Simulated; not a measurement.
Reaction: C3H5N (SMILES C(=CN)=C) → C3H3 (SMILES [CH]=C=C, doublet) + NH2 (SMILES [NH2], doublet) (the C-N bond breaks)
Each species at its own B3LYP-D3(BJ)/def2-TZVP minimum, one conformer.

Wanted: bond dissociation energy (enthalpy at 298 K, B3LYP-D3(BJ) rigid-rotor harmonic-oscillator terms), in kcal/mol. Radicals and triplets start from unrestricted determinants; spin-orbit coupling is neglected. CBS(X,Y): correlation extrapolated as X^-3, Hartree-Fock from the larger set. A bracket is a step between two methods taken in the basis named. The functionals are non-relativistic, so their misses hold any scalar relativity. 'core' is core correlation in cc-pwCVTZ, 'X2C' scalar relativity in cc-pVTZ-DK, both at CCSD(T). The UHF reference of C3H3 ([CH]=C=C, doublet) is spin-contaminated (<S^2> up to 0.21 over the pure value in the sets run).

CCSD(T)/CBS(cc-pVTZ,cc-pVQZ) + [CCSDT(Q) - CCSD(T)]/cc-pVDZ + core + X2C gives 77.4 kcal/mol.

Question: What does PBE/def2-TZVPD give here, and how do the other levels compare?

Answer: PBE gives 79.7 kcal/mol, 2.3 kcal/mol above it. Differences of the others: r2SCAN/def2-TZVPD -5.7; CCSD(T)/CBS(cc-pVTZ,cc-pVQZ) + core + X2C 0.4 kcal/mol. Nearer than PBE: CCSD(T)/CBS(cc-pVTZ,cc-pVQZ) + core + X2C.
